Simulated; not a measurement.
## A relaxation, step by step

CFOS (SMILES [F-].O=C=S) (charge -1), closed shell, PBE0-D4/def2-TZVPD. Settings:

```yaml
hamiltonian: {xc: pbe0, dispersion: d4}
relax: {f_tol: 0.005, max_steps: 200}
```

Start (the SMILES describes the start alone):

F1  (0.929, -0.165, -2.621)
O2  (-0.769, 0.140, 2.122)
C3  (-0.354, 0.063, 1.004)
S4  (0.194, -0.037, -0.506)
(Å)

```
              step  energy less the last (meV)  largest force component (eV/Å)
                 1                        46.4                           1.932
                 2                         4.6                           0.466
                 3                         0.2                           0.176
                 4                         0.0                           0.016
5 (rejected trial)                         0.0                           0.015
                 6                         0.0                           0.003
```

Step 2, positions (Å) and forces (eV/Å):

```csv
atom,x,y,z,Fx,Fy,Fz
F1,0.918,-0.163,-2.587,-0.021,0.003,0.064
O2,-0.758,0.138,2.095,0.098,-0.020,-0.244
C3,-0.351,0.062,0.995,0.091,-0.014,-0.286
S4,0.191,-0.036,-0.502,-0.168,0.030,0.466
```

Step 3, positions (Å) and forces (eV/Å):

```
atom       x       y       z      Fx      Fy      Fz
  F1   0.913  -0.163  -2.573   0.004  -0.001  -0.008
  O2  -0.754   0.137   2.085  -0.025   0.003   0.090
  C3  -0.349   0.062   0.987   0.052  -0.007  -0.176
  S4   0.189  -0.036  -0.499  -0.030   0.005   0.094
```

Step 4, positions (Å) and forces (eV/Å):

| atom | x | y | z | Fx | Fy | Fz |
| --- | --- | --- | --- | --- | --- | --- |
| F1 | 0.918 | -0.164 | -2.572 | 0.003 | -0.001 | -0.005 |
| O2 | -0.749 | 0.135 | 2.087 | 0.003 | 0.000 | -0.016 |
| C3 | -0.351 | 0.063 | 0.985 | 0.002 | -0.002 | 0.015 |
| S4 | 0.182 | -0.033 | -0.500 | -0.008 | 0.003 | 0.006 |

Last step (6):

```xyz
4
angstrom
F 0.9183 -0.1645 -2.5725
O -0.7486 0.1348 2.0871
C -0.3513 0.0629 0.9850
S 0.1817 -0.0332 -0.4995
```

The run took about 17 s on 2 CPU threads of an Arm Neoverse V1 (shared host).
